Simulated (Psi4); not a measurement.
# BH3 (borane) at CCSD(T)/cc-pVDZ (sweep point 1)

Aim: the vertical ionisation energy of BH3 (borane) at CCSD(T)/cc-pVDZ (sweep point 1), from 2 runs. 

The results are computed with Psi4 1.11.

1 further run of the same task is left out (set aside as unsound or not needed).

## (1) The system as given

The species is BH3 (4 atoms), meant as a singlet with charge 0. SMILES: `B`. The shape is that of a PBE0-D4/def2-TZVP optimisation.

Bond lengths: B1–H2 1.193 Å, B1–H3 1.193 Å, B1–H4 1.193 Å. Angles: H2–B1–H3 120.0°, H2–B1–H4 120.0°, H3–B1–H4 120.0°.

## (2) A single-point energy at CCSD(T)/cc-pVDZ (sweep point 1)

calc.in reads:

```
memory 1.6 GB

molecule geom {
  0 1
  B      0.02626719    -0.02853486    -0.00963760
  H      1.85608900     0.72130846     1.07487622
  H     -0.52194236    -2.21438107     0.08125822
  H     -1.25553404     1.40765699    -1.18466931
  units bohr
  symmetry c1
}

set {
  basis           cc-pVDZ
  reference       rhf
  puream          true
  scf_type        pk
  num_frozen_docc 1
}

energy("ccsd(t)")
```

Launch:

```
psi4 -i calc.in -o calc.out -n 1
```

calc.out:

```text
[...]
  Running in c1 symmetry.
[...]
  Nuclear repulsion =    7.418838237178044
[...]
  Multiplicity = 1
[...]
  Nalpha       = 4
  Nbeta        = 4
[...]
    Number of basis functions: 29
[...]
   @RHF iter   1:   -26.38591104173919   -7.06596e-01   2.23174e-03 DIIS/ADIIS
[...]
   @RHF iter   7:   -26.39077304028706   -1.02567e-11   6.91073e-09 DIIS
[...]
    Orbital Energies [Eh]
    ---------------------
    Doubly Occupied:
       1A     -7.621851     2A     -0.703740     3A     -0.495797
       4A     -0.495787
[...]
  @RHF Final Energy:   -26.39077304028706
   => Energetics <=
    Nuclear Repulsion Energy =              7.4188382371780444
    One-Electron Energy =                 -48.9848714155757392
    Two-Electron Energy =                  15.1752601381106391
    Total Energy =                        -26.3907730402870584
[...]
 Multipole Moments:
 ------------------------------------------------------------------------------------
     Multipole            Electronic (a.u.)      Nuclear  (a.u.)        Total (a.u.)
 ------------------------------------------------------------------------------------
 L = 1.  Multiply by 2.5417464519 to convert [e a0] to [Debye]
 Dipole X            :          0.0001086           -0.0000804            0.0000282
 Dipole Y            :         -0.0000949            0.0000804           -0.0000145
 Dipole Z            :         -0.0002332            0.0001608           -0.0000724
 Magnitude           :                                                    0.0000790
[...]
      * MP2 total energy                      =  -26.482845090951304
[...]
      * CCSD total energy                     =  -26.506895145679103
[...]
      * CCSD(T) total energy                  =  -26.508410695539222
[...]
```

It took 3.3 s on 1 thread of Intel Xeon Platinum 8488C (Sapphire Rapids), shared host; peak memory 0.2 GiB.

## (3) The doublet cation at the same level

input.dat reads:

```
memory 1600 mb

molecule system {
  1 2
  B      0.02626719    -0.02853486    -0.00963760
  H      1.85608900     0.72130846     1.07487622
  H     -0.52194236    -2.21438107     0.08125822
  H     -1.25553404     1.40765699    -1.18466931
  units au
  symmetry c1
}

set basis cc-pVDZ
set reference uhf
set puream true
set scf_type pk
set num_frozen_docc 1
set maxiter 150

e_tot, wfn = energy("ccsd(t)", return_wfn=True)
print_variables()
```

Launch:

```
psi4 input.dat output.dat -n 1
```

output.dat:

```text
[...]
  Running in c1 symmetry.
[...]
  Nuclear repulsion =    7.418838237178044
[...]
  Multiplicity = 2
[...]
  Nalpha       = 4
  Nbeta        = 3
[...]
    Number of basis functions: 29
[...]
   @UHF iter   1:   -25.88835813365242   -2.09043e-01   7.11260e-03 ADIIS/DIIS
[...]
   @UHF iter  21:   -25.93517600567412   -1.52411e-12   1.34056e-09 DIIS
[...]
   @S^2 Observed:                7.785885165E-01
[...]
    Orbital Energies [Eh]
    ---------------------
    Alpha Occupied:
       1A     -8.010288     2A     -1.111242     3A     -0.950151
       4A     -0.836286
    Alpha Virtual:
       5A     -0.231570     6A     -0.029398     7A     -0.012770
       8A      0.001550     9A      0.095330    10A      0.127029
      11A      0.202664    12A      0.210119    13A      0.449957
      14A      0.467354    15A      0.490492    16A      0.533981
      17A      0.534230    18A      0.911015    19A      1.016920
      20A      1.053472    21A      1.197615    22A      1.406900
      23A      1.545994    24A      1.629401    25A      1.891891
[...]
  @UHF Final Energy:   -25.93517600567412
   => Energetics <=
    Nuclear Repulsion Energy =              7.4188382371780444
    One-Electron Energy =                 -46.0134648531063206
    Two-Electron Energy =                  12.6594506102541580
    Total Energy =                        -25.9351760056741192
  UHF NO Occupations:
  HONO-2 :    2  A 1.9996312
  HONO-1 :    3  A 1.9859763
[...]
 Multipole Moments:
 ------------------------------------------------------------------------------------
     Multipole            Electronic (a.u.)      Nuclear  (a.u.)        Total (a.u.)
 ------------------------------------------------------------------------------------
 L = 1.  Multiply by 2.5417464519 to convert [e a0] to [Debye]
 Dipole X            :          0.0960708           -0.0000804            0.0959904
 Dipole Y            :          0.3861134            0.0000804            0.3861938
 Dipole Z            :         -0.0167965            0.0001608           -0.0166358
 Magnitude           :                                                    0.3982920
[...]
      * MP2 total energy                      =  -26.001945079098064
[...]
      * CCSD total energy                     =  -26.024939142500504
[...]
      * CCSD(T) total energy                     =  -26.026223741960859
[...]
```

It took 5.1 s on 1 thread of Intel Xeon Platinum 8488C (Sapphire Rapids), shared host; peak memory 0.2 GiB.

## (4) What came out

At CCSD(T)/cc-pVDZ (sweep point 1), 1 core orbital frozen:

| quantity | value |
| --- | --- |
| singlet BH3: total energy | -26.50841 Eh |
| singlet BH3: HOMO energy (Hartree–Fock orbitals) | -13.49 eV |
| singlet BH3: LUMO energy (Hartree–Fock orbitals) | 1.89 eV |
| singlet BH3: HOMO–LUMO gap (Hartree–Fock orbitals) | 15.38 eV |
| singlet BH3: correlation energy (1 core orbital frozen) | -117.6 mEh |
| singlet BH3: (T) correction | -1.52 mEh |
| singlet BH3: T1 diagnostic | 0.005 |
| doublet cation: total energy | -26.02622 Eh |
| doublet cation: HOMO energy (Hartree–Fock orbitals) (highest over α and β) | -21.87 eV |
| doublet cation: LUMO energy (Hartree–Fock orbitals) (lowest over α and β) | -11.39 eV |
| doublet cation: correlation energy (1 core orbital frozen) | -91.0 mEh |
| doublet cation: (T) correction | -1.28 mEh |
| doublet cation: ⟨S²⟩ of the reference determinant | 0.779 |
| doublet cation: T1 diagnostic | 0.021 |
| vertical ionisation energy (to the doublet cation) | 13.121 eV |

What this shows: Removing an electron at fixed nuclei costs 13.12 eV (1266 kJ/mol). The triples (singlet BH3) make up 1.3 % of the correlation energy. The triples (doublet cation) make up 1.4 % of the correlation energy.
